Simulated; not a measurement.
`OCC1CO1` + HCl → `ClC1CO1` + CH₃OH  (substitution at a C–C bond)

Program: an electronic-structure code. Geometries: PBE0-D4/def2-TZVP. ΔE: electronic, gas phase. CCSD(T)/CBS adds triple-zeta CCSD(T) − MP2 to the extrapolated MP2 energy (def2 sets, frozen cores). This one scheme is used for every species. Functionals use def2-TZVPP. HSE06 is defined as in plane-wave codes. One conformer a species, not always the lowest.

(1) Is it downhill or uphill in electronic energy at CCSD(T)/CBS, and by how much? (Estimate.)

(2) What do these levels give: LDA (SPW92), r2SCAN-D4, B97M-V, BHLYP-D4, BLYP, r2SCAN, HSE06, RPA@PBE/def2-TZVPP, CCSD/def2-SVP, CCSD/def2-TZVPP, CCSD(T)/def2-TZVPP, SCS-MP2/def2-QZVPP? (Best estimate.)

Largest T1 diagnostic among the species: 0.011.

## Answers

(1) The calculation gave: Uphill: ΔE = +0.46 eV.

(2) The calculation gave: LDA (SPW92) 0.45, r2SCAN-D4 0.39, B97M-V 0.42, BHLYP-D4 0.44, BLYP 0.30, r2SCAN 0.39, HSE06 0.39, RPA@PBE/def2-TZVPP 0.45, CCSD/def2-SVP 0.55, CCSD/def2-TZVPP 0.49, CCSD(T)/def2-TZVPP 0.48, SCS-MP2/def2-QZVPP 0.43 eV.

From r2SCAN to r2SCAN0 (25 % exact exchange), in def2-TZVPP and without D4, ΔE moves by +0.04 eV. Leaving LDA and LC-ωPBE aside and taking each functional with its dispersion term where it has one, the values, not all of them listed here, spread over 0.11 eV, from BLYP-D4 to PBE-QIDH. LDA lies +0.12 eV from PBE without D4.

Wall times of runs on species here (2 to 11 atoms): CCSD(T)/def2-SVP single point (4 runs), 0.1 to 3.5 s each on 2 to 4 threads; PBE0-D4/def2-TZVPP single point (4 runs), 0.2 to 1.7 s each on 2 to 4 threads; PBE0-D4/def2-TZVP relaxation (4 runs), 0.65 to 17 s each on 2 to 4 threads; CCSD(T)/def2-QZVPP single point (2 runs), 0.95 to 87 s each on 2 threads. The processor wasn't recorded. The program was a development build.
